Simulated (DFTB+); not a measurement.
**C4H4 (SMILES C1=CCC=1) at DFTB1**

What is the energy change on altering one bond length of C4H4 at DFTB1? 

Program for the calculation: DFTB+ 25.1.

9 further runs of the same task are left out: 9 set aside as unsound or not needed.

### 1 The structure to begin with

The species is C4H4 (8 atoms), meant as a singlet with charge 0. As SMILES, `C1=CCC=1`. Geometry: relaxed at GFN2-xTB.

Bond lengths: C1–C2 1.321 Å, C2–C3 1.598 Å, C1–C4 1.320 Å, C3–C4 1.599 Å, C2–H5 1.066 Å, C3–H6 1.083 Å, C3–H7 1.083 Å, C4–H8 1.065 Å. Some angles: C1–C2–C3 68.9°, C2–C1–C4 127.0°, C2–C3–C4 95.3°, C1–C4–C3 68.9°, C1–C2–H5 135.4°, C3–C2–H5 128.5°, C2–C3–H6 110.4°, C2–C3–H7 111.9°, C4–C3–H6 111.8°, C4–C3–H7 110.4°.

### 2 Energy and forces at DFTB1

Contents of dftb_in.hsd:

```
Geometry = GenFormat {
  8 C
  C H
     1  1     -0.909180     -0.206240     -0.495390
     2  1     -0.426320      1.014990     -0.634220
     3  1      0.525700      0.120210      0.286420
     4  1     -0.377940     -1.196090      0.197560
     5  2     -0.160110      1.637120     -1.457490
     6  2      0.559820      0.517370      1.293340
     7  2      1.489790     -0.051600     -0.175950
     8  2     -0.701770     -1.835760      0.985730
}

Hamiltonian = DFTB {
  SCC = No
  SlaterKosterFiles = Type2FileNames {
    Prefix = "slakos/"
    Separator = ""
    Suffix = ".spl"
    LowerCaseTypeName = Yes
  }
  MaxAngularMomentum {
    C = "p"
    H = "s"
  }
  Charge = 0
  Filling = Fermi {
    Temperature [Kelvin] = 300
  }
}

Analysis {
  PrintForces = Yes
}

Options {
  WriteResultsTag = Yes
}

ParserOptions {
  ParserVersion = 14
}
```

Launch:

```sh
$ dftb+ > run.log
```

What it wrote:

```text
|  DFTB+ development version (commit: a23bfb2)

Reading input file 'dftb_in.hsd'
Parser version: 14

--------------------------------------------------------------------------------
Reading SK-files:
./slakos/cc.spl
./slakos/ch.spl
./slakos/hh.spl
Done.

Processed input in HSD format written to 'dftb_pin.hsd'

Starting initialization...
--------------------------------------------------------------------------------
OpenMP threads:              1
Chosen random seed:          592086477
Current stacksize:           unlimited
Mode:                        Static calculation
Self consistent charges:     No
Spin polarisation:           No
Nr. of up electrons:            10.000000
Nr. of down electrons:          10.000000
Periodic boundaries:         No
Electronic solver:           Relatively robust
Electronic temperature:              0.950045E-03 H      0.258520E-01 eV
Included shells:             C:  s, p
                             H:  s
Extra options:
                             Mulliken analysis
                             Force calculation
Force type                   original

--------------------------------------------------------------------------------

***  Geometry step: 0

Total Energy:                       -8.1495347466 H         -221.7601 eV
Extrapolated to 0K:                 -8.1495347466 H         -221.7601 eV
Total Mermin free energy:           -8.1495347466 H         -221.7601 eV
Force related energy:               -8.1495347466 H         -221.7601 eV

--------------------------------------------------------------------------------
--------------------------------------------------------------------------------
--------------------------------------------------------------------------------
Missing                                +       0.00 (100.0%)       0.00 (100.0%)
Total                                  =       0.00 (100.0%)       0.00 (100.0%)
--------------------------------------------------------------------------------
```

detailed.out:

```text
Fermi distribution function

 Total charge:    -0.00000000

 Atomic gross charges (e)
 Atom           Charge
    1       0.24187419
    2      -0.47774888
    3       0.15066967
    4      -0.47416226
    5       0.17534700
    6       0.10403511
    7       0.10401931
    8       0.17596587

Nr. of electrons (up):     20.00000000
Atom populations (up)
 Atom       Population
    1       3.75812581
    2       4.47774888
    3       3.84933033
    4       4.47416226
    5       0.82465300
    6       0.89596489
    7       0.89598069
    8       0.82403413

l-shell populations (up)
 Atom Sh.   l       Population
    1   1   0       1.27277196
    1   2   1       2.48535385
    2   1   0       1.31794495
    2   2   1       3.15980393
    3   1   0       1.22151817
    3   2   1       2.62781216
    4   1   0       1.31686592
    4   2   1       3.15729634
    5   1   0       0.82465300
    6   1   0       0.89596489
    7   1   0       0.89598069
    8   1   0       0.82403413

Orbital populations (up)
 Atom Sh.   l   m       Population  Label
    1   1   0   0       1.27277196  s
    1   2   1  -1       0.87179513  p_y
    1   2   1   0       0.90453276  p_z
    1   2   1   1       0.70902597  p_x
    2   1   0   0       1.31794495  s
    2   2   1  -1       1.06094971  p_y
    2   2   1   0       1.13950031  p_z
    2   2   1   1       0.95935391  p_x
    3   1   0   0       1.22151817  s
    3   2   1  -1       0.91915686  p_y
    3   2   1   0       0.92180804  p_z
    3   2   1   1       0.78684726  p_x
    4   1   0   0       1.31686592  s
    4   2   1  -1       1.03422018  p_y
    4   2   1   0       1.10238241  p_z
    4   2   1   1       1.02069375  p_x
    5   1   0   0       0.82465300  s
    6   1   0   0       0.89596489  s
    7   1   0   0       0.89598069  s
    8   1   0   0       0.82403413  s

Fermi level:                        -0.1441524314 H           -3.9226 eV
Band energy:                        -8.4282741360 H         -229.3450 eV
TS:                                  0.0000000000 H            0.0000 eV
Band free energy (E-TS):            -8.4282741360 H         -229.3450 eV
Extrapolated E(0K):                 -8.4282741360 H         -229.3450 eV
Output electrons (q):     20.0000000000

Energy H0:                          -8.4282741360 H         -229.3450 eV
Total Electronic energy:            -8.4282741360 H         -229.3450 eV
Repulsive energy:                    0.2787393894 H            7.5849 eV
Total energy:                       -8.1495347466 H         -221.7601 eV
Extrapolated to 0:                  -8.1495347466 H         -221.7601 eV
Total Mermin free energy:           -8.1495347466 H         -221.7601 eV
Force related energy:               -8.1495347466 H         -221.7601 eV

Non-constrained calculation

Non-SCC calculation

Total Forces
    1     -0.046777850501     -0.010933404478     -0.025447963980
    2      0.006252670383      0.033254188973      0.022262273813
    3      0.008213509630      0.001788720938      0.004506124384
    4      0.032092291352     -0.023968948840     -0.001354203558
    5      0.006175837862      0.005032296375     -0.020658075193
    6     -0.002035713408      0.002553381554      0.010159441480
    7      0.008064408339     -0.001172390415     -0.006888734771
    8     -0.011985153657     -0.006553844107      0.017421137826

Maximal derivative component:        0.467779E-01 au

Dipole moment:    0.57414438    0.11895541    0.31519508 au
Dipole moment:    1.45932958    0.30235453    0.80114604 Debye
```

It took 0.06 s on 1 thread of Intel Xeon Platinum 8488C (Sapphire Rapids), shared host.

### 3 The distorted shape

Contents of dftb_in.hsd:

```
Geometry {
  TypeNames {
    "C" "H"
  }
  TypesAndCoordinates [Angstrom] {
    1 -0.860607 -0.110293 -0.613611
    1 -0.377747 1.110937 -0.752441
    1 0.574273 0.216157 0.168199
    1 -0.329367 -1.100143 0.079339
    2 -0.111537 1.733067 -1.575711
    2 0.608393 0.613317 1.175119
    2 1.538363 0.044347 -0.294171
    2 -0.701770 -1.835760 0.985730
  }
}

Hamiltonian = DFTB {
  SCC = No
  SlaterKosterFiles = Type2FileNames {
    Prefix = "slakos/"
    Separator = ""
    Suffix = ".spl"
    LowerCaseTypeName = Yes
  }
  MaxAngularMomentum {
    C = "p"
    H = "s"
  }
  Filling = Fermi {
    Temperature [K] = 300
  }
}

Analysis {
  PrintForces = Yes
}

Options {
  WriteResultsTag = Yes
}

ParserOptions {
  ParserVersion = 14
}
```

Launch:

```sh
$ dftb+ > run.log
```

What it wrote:

```text
|  DFTB+ development version (commit: a23bfb2)

Reading input file 'dftb_in.hsd'
Parser version: 14

--------------------------------------------------------------------------------
Reading SK-files:
./slakos/cc.spl
./slakos/ch.spl
./slakos/hh.spl
Done.

Processed input in HSD format written to 'dftb_pin.hsd'

Starting initialization...
--------------------------------------------------------------------------------
OpenMP threads:              1
Chosen random seed:          592086545
Current stacksize:           unlimited
Mode:                        Static calculation
Self consistent charges:     No
Spin polarisation:           No
Nr. of up electrons:            10.000000
Nr. of down electrons:          10.000000
Periodic boundaries:         No
Electronic solver:           Relatively robust
Electronic temperature:              0.950045E-03 H      0.258520E-01 eV
Included shells:             C:  s, p
                             H:  s
Extra options:
                             Mulliken analysis
                             Force calculation
Force type                   original

--------------------------------------------------------------------------------

***  Geometry step: 0

Total Energy:                       -8.1423741905 H         -221.5653 eV
Extrapolated to 0K:                 -8.1423741905 H         -221.5653 eV
Total Mermin free energy:           -8.1423741905 H         -221.5653 eV
Force related energy:               -8.1423741905 H         -221.5653 eV

--------------------------------------------------------------------------------
--------------------------------------------------------------------------------
--------------------------------------------------------------------------------
Missing                                +       0.00 (100.0%)       0.00 (100.0%)
Total                                  =       0.00 (100.0%)       0.00 (100.0%)
--------------------------------------------------------------------------------
```

detailed.out:

```text
Fermi distribution function

 Total charge:     0.00000000

 Atomic gross charges (e)
 Atom           Charge
    1       0.24364355
    2      -0.46069781
    3       0.15451876
    4      -0.49102807
    5       0.17559624
    6       0.10410856
    7       0.10406900
    8       0.16978976

Nr. of electrons (up):     20.00000000
Atom populations (up)
 Atom       Population
    1       3.75635645
    2       4.46069781
    3       3.84548124
    4       4.49102807
    5       0.82440376
    6       0.89589144
    7       0.89593100
    8       0.83021024

l-shell populations (up)
 Atom Sh.   l       Population
    1   1   0       1.27211647
    1   2   1       2.48423998
    2   1   0       1.31775235
    2   2   1       3.14294546
    3   1   0       1.22137801
    3   2   1       2.62410324
    4   1   0       1.35163359
    4   2   1       3.13939448
    5   1   0       0.82440376
    6   1   0       0.89589144
    7   1   0       0.89593100
    8   1   0       0.83021024

Orbital populations (up)
 Atom Sh.   l   m       Population  Label
    1   1   0   0       1.27211647  s
    1   2   1  -1       0.86929993  p_y
    1   2   1   0       0.90431595  p_z
    1   2   1   1       0.71062410  p_x
    2   1   0   0       1.31775235  s
    2   2   1  -1       1.05311618  p_y
    2   2   1   0       1.13553375  p_z
    2   2   1   1       0.95429553  p_x
    3   1   0   0       1.22137801  s
    3   2   1  -1       0.91600523  p_y
    3   2   1   0       0.92150297  p_z
    3   2   1   1       0.78659504  p_x
    4   1   0   0       1.35163359  s
    4   2   1  -1       1.04309426  p_y
    4   2   1   0       1.08148265  p_z
    4   2   1   1       1.01481757  p_x
    5   1   0   0       0.82440376  s
    6   1   0   0       0.89589144  s
    7   1   0   0       0.89593100  s
    8   1   0   0       0.83021024  s

Fermi level:                        -0.1445532958 H           -3.9335 eV
Band energy:                        -8.4011651719 H         -228.6073 eV
TS:                                  0.0000000000 H            0.0000 eV
Band free energy (E-TS):            -8.4011651719 H         -228.6073 eV
Extrapolated E(0K):                 -8.4011651719 H         -228.6073 eV
Output electrons (q):     20.0000000000

Energy H0:                          -8.4011651719 H         -228.6073 eV
Total Electronic energy:            -8.4011651719 H         -228.6073 eV
Repulsive energy:                    0.2587909814 H            7.0421 eV
Total energy:                       -8.1423741905 H         -221.5653 eV
Extrapolated to 0:                  -8.1423741905 H         -221.5653 eV
Total Mermin free energy:           -8.1423741905 H         -221.5653 eV
Force related energy:               -8.1423741905 H         -221.5653 eV

Non-constrained calculation

Non-SCC calculation

Total Forces
    1     -0.049437584660     -0.007915603151     -0.024960724114
    2      0.006427447112      0.031295619811      0.021931522798
    3      0.008296203913      0.002775385946      0.005819281432
    4      0.012282800728     -0.072313271873      0.052157504043
    5      0.006064962834      0.005143507992     -0.020562678523
    6     -0.002005095447      0.002604229793      0.010170571426
    7      0.008056548384     -0.001285967590     -0.006854434784
    8      0.010314717136      0.039696099072     -0.037701042277

Maximal derivative component:        0.723133E-01 au

Dipole moment:    0.56598475    0.18144485    0.31479354 au
Dipole moment:    1.43858984    0.46118685    0.80012543 Debye
```

Run time: 0.04 s. Hardware: 1 thread of Intel Xeon Platinum 8488C (Sapphire Rapids), shared host.

### 4 Results

Level: DFTB1.

```
                                                         quantity        value
                                        first shape: total energy  -8.14953 Eh
                                       first shape: dipole moment       1.69 D
                                         first shape: HOMO energy     -5.69 eV
                                         first shape: LUMO energy     -2.16 eV
                                       first shape: HOMO–LUMO gap      3.53 eV
                            first shape: largest force on an atom   2.795 eV/Å
                                    distorted shape: total energy  -8.14237 Eh
                                   distorted shape: dipole moment       1.71 D
                                     distorted shape: HOMO energy     -5.71 eV
                                     distorted shape: LUMO energy     -2.16 eV
                                   distorted shape: HOMO–LUMO gap      3.55 eV
                        distorted shape: largest force on an atom   4.628 eV/Å
energy change with the C4–H8 bond stretched from 1.065 to 1.225 Å     0.195 eV
```

With the C4–H8 bond stretched from 1.065 to 1.225 Å the energy rises by 0.19 eV (4.5 kcal/mol). The first shape isn't relaxed at this level, so the change isn't measured from a minimum. The largest force (first shape) is 2.80 eV/Å: the shape isn't a stationary point for this species at this level. The dipole (first shape) comes from point charges on the atoms alone, without atomic dipoles, so it is partial. Mulliken charges (first shape) run from -0.48 on C2 to +0.24 on C1. The dipole (distorted shape) comes from point charges on the atoms alone, without atomic dipoles, so it is partial.
